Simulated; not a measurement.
C$_{3}$H$_{8}$, triplet, at the geometry of the source list (a higher spin typed on purpose: for a closed-shell molecule this is an excited state); PBE/STO-3G run with an electronic-structure code.

Input for the program:
Input:
```yaml
crystal:
  periodic: [false, false, false]
  atoms:
    - {symbol: C, position_ang: [1.12840000, 0.51630000, -0.31860000]}
    - {symbol: C, position_ang: [0.13190000, -0.60600000, -0.05960000]}
    - {symbol: C, position_ang: [-1.22700000, -0.06370000, 0.36310000]}
    - {symbol: H, position_ang: [2.09270000, 0.11340000, -0.61920000]}
    - {symbol: H, position_ang: [0.76850000, 1.17070000, -1.10960000]}
    - {symbol: H, position_ang: [1.27120000, 1.11390000, 0.57910000]}
    - {symbol: H, position_ang: [0.52000000, -1.26200000, 0.72310000]}
    - {symbol: H, position_ang: [0.01720000, -1.20520000, -0.96590000]}
    - {symbol: H, position_ang: [-1.92660000, -0.87630000, 0.54410000]}
    - {symbol: H, position_ang: [-1.13690000, 0.52100000, 1.27610000]}
    - {symbol: H, position_ang: [-1.63960000, 0.57770000, -0.41260000]}
basis:
  gaussian:
    orbitals: STO-3G
hamiltonian:
  xc: pbe
magnetization: {spin_polarized: true, initial_magnetization: 2}
accuracy: high
```

Problem. Predict the main parts of the log of this run.

Solution. 
```
Functional definition: PBE
453 factors; integrals over basis functions are off by at most 3.9e-9 eV
mean field evaluation 1: about -3182.2529 eV, gradient 6.2e0 eV
mean field evaluation 2: about -3179.7912 eV, gradient 1.7e1 eV
mean field evaluation 4: about -3183.2225 eV, gradient 2.0e0 eV
mean field evaluation 8: about -3183.2746 eV, gradient 4.6e-1 eV
mean field evaluation 16: about -3183.2652 eV, gradient 6.5e-1 eV
mean field evaluation 32: about -3181.3126 eV, gradient 6.8e0 eV
mean field evaluation 64: about -3183.2745 eV, gradient 1.8e-7 eV
mean field -3183.27545080 eV, -116.9832151152 hartree, gradient 2.9e-8 eV, S^2 2.002065; 8 other end points of the search recorded, 0 dependent functions left out
reference -3183.27545313 eV, -116.9832152008 hartree; 14, 12 occupied and 9, 11 virtual orbitals, 453 factors
Total energy: -3183.27545313 eV, -116.9832152008 hartree
```
